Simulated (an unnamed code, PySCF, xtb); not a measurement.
Breaking the C1–H2 bond in CH4 (SMILES C) (multiplicity 1 held, fragments rigid). Energies count from the point at 1.089 Å.
Geometry at that point (charge 0, multiplicity 1):
```xyz
5

C      0.000     0.000     0.000
H     -0.710    -0.273    -0.779
H      0.126     1.082     0.013
H     -0.376    -0.333     0.967
H      0.959    -0.475    -0.200
```

R- and RO- levels are restricted; in cc, def2 and unpolarised 6-31G sets they are followed outwards from rest. Unrestricted levels (U-) break spin symmetry where that is lower. Levels need not reach the same state.

Correlated levels freeze the cores. Rows in 6-31G* carry no dispersion term and start afresh at each structure (6-31G* with six Cartesian d functions).

Programs: unnamed code (Gaussian basis) for Hartree–Fock, density functionals and correlated methods; PySCF for 6-31G* rows; xtb for the GFN methods.  The GFN methods have no spin term and hold the electronic entropy of 300 K.

Question: One of these levels gives 7.643 eV for the energy at R = 3.485 Å. Which?
A) U-SCS-MP2/cc-pVTZ
B) R-wB97X-V/cc-pVTZ
C) GFN2-xTB
D) U-HF/6-31G*

Answer: B, R-wB97X-V/cc-pVTZ. The others give 6.014 (GFN2-xTB), 4.017 (U-HF/6-31G*), 5.143 (U-SCS-MP2/cc-pVTZ)

Doubts at one or more of the structures used: a spin-contaminated determinant (U-HF/6-31G*, U-SCS-MP2/cc-pVTZ); a restricted determinant that unrestricted orbitals would lower (R-wB97X-V/cc-pVTZ).

The unnamed code is a program for electronic structure.
